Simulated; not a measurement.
# BH4 (quartet): inputs that go wrong

3 inputs are run for BH4 (quartet) as typed; the log has to tell whether the result can be used and what must change.

Program: an electronic-structure code, Gaussian basis. Level of theory: the settings change from run to run. These are calculated values, not measurements.

19 further runs of the same task are left out: 6 that didn't finish, 13 set aside as unsound or not needed.

## 1. The system

The geometry is a PBE0/def2-TZVP stationary point (not a proven minimum) of the parent state, kept for this charge and spin.

5 atoms, charge 0, spin multiplicity 4.

Atoms are counted from 1 here; the program's logs count them from 0.

Bond lengths: B1–H2 1.220 Å, B1–H3 1.220 Å, B1–H4 1.220 Å, B1–H5 1.220 Å. Angles: H2–B1–H3 96.8°, H2–B1–H4 96.8°, H2–B1–H5 139.9°, H3–B1–H4 139.9°, H3–B1–H5 96.8°, H4–B1–H5 96.8°.

## 2. Attempt 1

Input file in.yaml:

```yaml
crystal:
  periodic: [false, false, false]
  atoms:
    - {symbol: B, position_ang: [0.000000, 0.000000, 0.000000]}
    - {symbol: H, position_ang: [0.414685, 0.812495, 0.810653]}
    - {symbol: H, position_ang: [-0.424327, -0.807694, 0.810461]}
    - {symbol: H, position_ang: [-0.412812, 0.808646, -0.815443]}
    - {symbol: H, position_ang: [0.422454, -0.813448, -0.805671]}
basis:
  gaussian: {orbitals: pcseg-2}
magnetization: {spin_polarized: false, initial_magnetization: 3}
correlation: {method: sc_nevpt2, electrons: outside_noble_gas}
```

The run is started by

```bash
$ dft run in.yaml --threads 1 --pin off --events-out ev --progress --plain --max-ram 2393MiB
```

Output:

```text
Error: this correlation method needs an active space: name one as the reference
```

Run time: 0.03 s. Hardware: 1 thread of AMD EPYC 9R45, shared host.

Diagnosis: The run was refused. This method needs an active space and has none. Fix: add an active_space block.

## 3. Attempt 2

Input file in.yaml:

```yaml
crystal:
  periodic: [false, false, false]
  atoms:
    - {symbol: B, position_ang: [0.000000, 0.000000, 0.000000]}
    - {symbol: H, position_ang: [0.414685, 0.812495, 0.810653]}
    - {symbol: H, position_ang: [-0.424327, -0.807694, 0.810461]}
    - {symbol: H, position_ang: [-0.412812, 0.808646, -0.815443]}
    - {symbol: H, position_ang: [0.422454, -0.813448, -0.805671]}
basis:
  gaussian: {orbitals: cc-pVDZ}
correlation: {method: fic_mrcisd_q, electrons: valence, active_space: {window: {electrons: 5, orbitals: 5}}}
accuracy: high
magnetization: {spin_polarized: true, initial_magnetization: 3}
```

The command is unchanged.

Output:

```text
Error: invalid value for `correlation.active_space`: it starts from restricted Hartree–Fock orbitals; set hamiltonian.xc: hf without magnetization.spin_polarized
```

It took 0.03 s on 1 thread of AMD EPYC 9R45, shared host.

Diagnosis: The run was refused. An active space is asked on unrestricted orbitals. Cure: drop spin_polarized: true.

## 4. Attempt 3

Input file in.yaml:

```yaml
crystal:
  periodic: [false, false, false]
  atoms:
    - {symbol: B, position_ang: [0.000000, 0.000000, 0.000000]}
    - {symbol: H, position_ang: [0.414685, 0.812495, 0.810653]}
    - {symbol: H, position_ang: [-0.424327, -0.807694, 0.810461]}
    - {symbol: H, position_ang: [-0.412812, 0.808646, -0.815443]}
    - {symbol: H, position_ang: [0.422454, -0.813448, -0.805671]}
basis:
  gaussian: {orbitals: STO-3G}
magnetization: {spin_polarized: false, initial_magnetization: 3}
correlation: {method: sc_nevpt2, electrons: all}
```

Same command.

Output:

```text
Error: this correlation method needs an active space: name one as the reference
```

Run time: 0.03 s. Hardware: 1 thread of AMD EPYC 9R45, shared host.

What is wrong: The run was refused. This method needs an active space and has none. To mend it, add an active_space block.

## 5. How the runs ended

```tsv
attempt	level	ended	cause	time
1	'sc_nevpt2'/pcseg-2	refused	this method needs an active space and has none	0.03 s
2	MRCISD+Q(5,5)/cc-pVDZ	refused	an active space is asked on unrestricted orbitals	0.03 s
3	'sc_nevpt2'/STO-3G	refused	this method needs an active space and has none	0.03 s
```

3 refused.
